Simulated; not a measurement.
BiOI (P4/nmm, No. 129)

Computed with PBEsol+SOC (plane waves, PAW).

Numerical settings: plane-wave cutoff 520 eV, 8×8×4 k mesh (along the axes of the cell as run), Fermi–Dirac smearing 0.01 eV, PAW data made under PBE.

Cell: measured lattice: a = b = 3.9940 Å, c = 9.1549 Å, α = β = γ = 90.00°.

For BiOI (P4/nmm, No. 129), the band gap is 1.11 eV (indirect). The smallest direct gap on the k points sampled is 1.17 eV. The direct gap at Γ comes out as 1.46 eV.

Note: cell and atoms aren't relaxed at this level (largest force component 0.11 eV/Å, pressure -0.2 GPa).

The computed numbers hold no vibrational or temperature effects.

The result took around 8 core-minutes (rough).
